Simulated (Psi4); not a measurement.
**UPBE/cc-pVDZ run of Si2NH6 (SMILES [SiH2]N[SiH3])**

Aim: the vertical doublet–quartet gap of Si2NH6 at UPBE/cc-pVDZ, from 2 runs. Input form: a Python script.

The calculation is run with Psi4 1.11.

2 further runs of the same task are left out: 2 set aside as unsound or not needed. Runs told in other sessions of the task aren't counted.

### 1 Starting point

Si2NH6 has 9 atoms, charge 0, and is taken as a doublet. SMILES: `[SiH2]N[SiH3]`. The coordinates come from a PBE0-D4/def2-TZVP relaxation. This is one conformer, not always the lowest.

Bond lengths: Si1–N2 1.730 Å, N2–Si3 1.731 Å, Si1–H4 1.491 Å, Si1–H5 1.494 Å, N2–H6 1.011 Å, Si3–H7 1.488 Å, Si3–H8 1.483 Å, Si3–H9 1.488 Å. Some angles: Si1–N2–Si3 128.1°, Si1–N2–H6 115.1°, Si3–N2–H6 116.2°, N2–Si1–H4 107.7°, N2–Si1–H5 108.7°, N2–Si3–H7 111.1°, N2–Si3–H8 107.0°, N2–Si3–H9 112.0°, H4–Si1–H5 110.7°, H7–Si3–H8 109.8°.

### 2 A single-point energy at UPBE/cc-pVDZ

The input, h6nsi2.py:

```python
import psi4

psi4.set_memory('2200 MB')
psi4.set_num_threads(1)
psi4.core.set_output_file('h6nsi2.out', False)

molecule = psi4.geometry("""
0 2
Si    -2.26937210     1.74856358    -1.79221626
N      0.37208707     1.18259061     0.04762110
Si     1.15594547    -1.55052029     1.66333693
H     -3.05474228    -0.70297812    -2.93757926
H     -1.59285015     3.61580197    -3.80005026
H      1.44393973     2.71988281     0.41989714
H      3.74657101    -2.41223540     0.99286211
H     -0.71469442    -3.50241840     0.92313121
H      1.08016745    -1.18618109     4.45106091
units au
symmetry c1
no_reorient
no_com
""")

psi4.set_options({
    'basis': 'cc-pVDZ',
    'reference': 'uks',
    'puream': True,
    'e_convergence': 1e-09,
    'd_convergence': 1e-08,
    'scf_type': 'pk',
    'dft_radial_points': 99,
    'dft_spherical_points': 590,
    'maxiter': 100,
})

result, w = psi4.energy('pbe', molecule=molecule, return_wfn=True)
psi4.oeprop(w, 'WIBERG_LOWDIN_INDICES', 'QUADRUPOLE', 'LOWDIN_CHARGES', title='PBE')
print('E =', round(result, 9))
```

Run with:

```console
python h6nsi2.py
```

h6nsi2.out:

```text
[...]
  Running in c1 symmetry.
[...]
  Nuclear repulsion =  147.533691585617134
[...]
  Multiplicity = 2
[...]
  Nalpha       = 21
  Nbeta        = 20
[...]
    Number of basis functions: 80
[...]
   @UKS iter   1:  -636.58490869064417   -4.73021e-02   1.06086e-02 ADIIS/DIIS
[...]
   @UKS iter  13:  -636.93100680054556   -2.61480e-12   6.74570e-09 DIIS
[...]
   @S^2 Observed:                7.516176148E-01
[...]
    Orbital Energies [Eh]
    ---------------------
    Alpha Occupied:
       1A    -65.440535     2A    -65.433651     3A    -13.995437
       4A     -5.072666     5A     -5.065158     6A     -3.485096
       7A     -3.483279     8A     -3.482878     9A     -3.478000
      10A     -3.476799    11A     -3.475089    12A     -0.783329
      13A     -0.503288    14A     -0.484321    15A     -0.399278
      16A     -0.345586    17A     -0.324846    18A     -0.308992
      19A     -0.297819    20A     -0.258540    21A     -0.154362
    Alpha Virtual:
      22A     -0.020229    23A      0.025347    24A      0.033269
      25A      0.044109    26A      0.051834    27A      0.064293
[...]
  @UKS Final Energy:  -636.93100680054556
   => Energetics <=
    Nuclear Repulsion Energy =            147.5336915856171345
    One-Electron Energy =               -1173.7500538249769306
    Two-Electron Energy =                 439.8839119017444546
    DFT Exchange-Correlation Energy =     -50.5985564629301692
    Empirical Dispersion Energy =           0.0000000000000000
    VV10 Nonlocal Energy =                  0.0000000000000000
    Total Energy =                       -636.9310068005455605
  UHF NO Occupations:
  HONO-2 :   19  A 1.9998826
  HONO-1 :   20  A 1.9994287
[...]
 Multipole Moments:
 ------------------------------------------------------------------------------------
     Multipole            Electronic (a.u.)      Nuclear  (a.u.)        Total (a.u.)
 ------------------------------------------------------------------------------------
 L = 1.  Multiply by 2.5417464519 to convert [e a0] to [Debye]
 Dipole X            :         12.4399950          -12.0749720            0.3650230
 Dipole Y            :         -9.3903175            9.5826121            0.1922946
 Dipole Z            :          1.6012170           -1.4216411            0.1795760
 Magnitude           :                                                    0.4499629
 L = 2.  Multiply by 1.3450342976 to convert [e a0^2] to [Debye ang]
 Quadrupole XX       :       -148.7581084          121.4447048          -27.3134036
 Quadrupole XY       :         86.6328809          -85.0666230            1.5662579
[...]
```

Standard output:

```text
E = -636.931006801
```

Wall time 22 s (1 thread of Intel Xeon 6975P-C (Granite Rapids), shared host); peak memory 1.4 GiB.

### 3 The quartet: energy and forces at UPBE/cc-pVDZ

The input, calc.py:

```python
import psi4

psi4.set_memory(2200000000)
psi4.set_num_threads(1)
psi4.core.set_output_file('psi4.out', False)

m = psi4.geometry("""
0 4
Si    -1.200900     0.925300    -0.948400
N      0.196900     0.625800     0.025200
Si     0.611700    -0.820500     0.880200
H     -1.616500    -0.372000    -1.554500
H     -0.842900     1.913400    -2.010900
H      0.764100     1.439300     0.222200
H      1.982600    -1.276500     0.525400
H     -0.378200    -1.853400     0.488500
H      0.571600    -0.627700     2.355400
units angstrom
symmetry c1
no_reorient
no_com
""")

options = {'basis': 'cc-pVDZ', 'reference': 'uks', 'puream': True, 'e_convergence': 1e-09, 'd_convergence': 1e-08, 'scf_type': 'pk', 'dft_radial_points': 99, 'dft_spherical_points': 590, 'maxiter': 100}
psi4.set_options(options)

result, w = psi4.gradient("pbe", molecule=m, return_wfn=True)
psi4.oeprop(w, "WIBERG_LOWDIN_INDICES", "DIPOLE", "MULLIKEN_CHARGES", title="PBE")
print('gradient / Eh bohr^-1')
print(result.np.round(6))
print(f'energy = {w.energy():.10f} Eh')
for k, v in sorted(psi4.core.scalar_variables().items()):
    print(f'{k:45s} {v:18.10f}')
```

Run with:

```console
python calc.py
```

psi4.out, cut to the lines that bear on the results:

```text
[...]
  Running in c1 symmetry.
[...]
  Nuclear repulsion =  147.533691464414431
[...]
  Multiplicity = 4
[...]
  Nalpha       = 22
  Nbeta        = 19
[...]
    Number of basis functions: 80
[...]
   @UKS iter   1:  -636.32312318141840    2.14483e-01   1.07253e-02 DIIS/ADIIS
[...]
   @UKS iter  16:  -636.71146107850973   -1.36424e-12   4.76083e-09 DIIS
[...]
   @S^2 Observed:                3.755111098E+00
[...]
  @UKS Final Energy:  -636.71146107850973
   => Energetics <=
    Nuclear Repulsion Energy =            147.5336914644144315
    One-Electron Energy =               -1172.5847754046742466
    Two-Electron Energy =                 438.8758099092854650
    DFT Exchange-Correlation Energy =     -50.5361870475354067
    Empirical Dispersion Energy =           0.0000000000000000
    VV10 Nonlocal Energy =                  0.0000000000000000
    Total Energy =                       -636.7114610785097284
  UHF NO Occupations:
  HONO-2 :   20  A 1.0000000
  HONO-1 :   21  A 1.0000000
[...]
  -Total Gradient:
     Atom            X                  Y                   Z
    ------   -----------------  -----------------  -----------------
       1        0.080294155840    -0.017981179068     0.050131808309
       2       -0.030632934752    -0.000690085992    -0.018997941322
       3       -0.011005339293     0.056185243455    -0.017476836275
       4        0.001023605680     0.005709488566    -0.000354233893
       5       -0.005697868398    -0.003360320956     0.002809467331
       6       -0.026084419814    -0.032518151517    -0.009361336400
       7       -0.012047175458     0.000004506847     0.000362889073
       8        0.006379612485     0.000116643484     0.004285455445
       9       -0.002228552354    -0.007463293326    -0.011404226983
[...]
 Multipole Moments:
 ------------------------------------------------------------------------------------
[...]
```

The script printed:

```text
gradient / Eh bohr^-1
[[ 8.0294e-02 -1.7981e-02  5.0132e-02]
 [-3.0633e-02 -6.9000e-04 -1.8998e-02]
 [-1.1005e-02  5.6185e-02 -1.7477e-02]
 [ 1.0240e-03  5.7090e-03 -3.5400e-04]
 [-5.6980e-03 -3.3600e-03  2.8090e-03]
 [-2.6084e-02 -3.2518e-02 -9.3610e-03]
 [-1.2047e-02  5.0000e-06  3.6300e-04]
 [ 6.3800e-03  1.1700e-04  4.2850e-03]
 [-2.2290e-03 -7.4630e-03 -1.1404e-02]]
energy = -636.7114610785 Eh
CURRENT ENERGY                                   -636.7114610785
CURRENT REFERENCE ENERGY                         -636.7114610785
DD SOLVATION ENERGY                                 0.0000000000
DFT FUNCTIONAL TOTAL ENERGY                      -636.7114610785
DFT TOTAL ENERGY                                 -636.7114610785
DFT VV10 ENERGY                                     0.0000000000
DFT XC ENERGY                                     -50.5361870475
GRID ELECTRONS ALPHA                               22.0000013398
GRID ELECTRONS BETA                                19.0000006094
GRID ELECTRONS TOTAL                               41.0000019492
NUCLEAR REPULSION ENERGY                          147.5336914644
ONE-ELECTRON ENERGY                             -1172.5847754047
PCM POLARIZATION ENERGY                             0.0000000000
PE ENERGY                                           0.0000000000
SCF ITERATION ENERGY                             -636.7114610785
SCF ITERATIONS                                     16.0000000000
SCF TOTAL ENERGY                                 -636.7114610785
TWO-ELECTRON ENERGY                               438.8758099093
XC GRID RADIAL POINTS                              99.0000000000
XC GRID SPHERICAL POINTS                          590.0000000000
XC GRID TOTAL POINTS                           497391.0000000000
```

Run time: 36 s. Hardware: 1 thread of Intel Xeon 6975P-C (Granite Rapids), shared host; peak memory 1.5 GiB.

### 4 Results

Level: UPBE/cc-pVDZ.

| quantity | value |
| --- | --- |
| doublet: total energy | -636.93101 Eh |
| doublet: dipole moment | 1.14 D |
| doublet: HOMO energy (highest over α and β) | -4.20 eV |
| doublet: LUMO energy (lowest over α and β) | -2.70 eV |
| doublet: ⟨S²⟩ | 0.752 |
| quartet: total energy | -636.71146 Eh |
| quartet: dipole moment | 1.42 D |
| quartet: HOMO energy (highest over α and β) | -1.43 eV |
| quartet: ⟨S²⟩ | 3.755 |
| quartet: largest force on an atom | 4.955 eV/Å |
| vertical energy of the quartet above the doublet | 5.974 eV |

What this shows: At this shape the quartet lies 5.97 eV (576 kJ/mol) above the doublet.
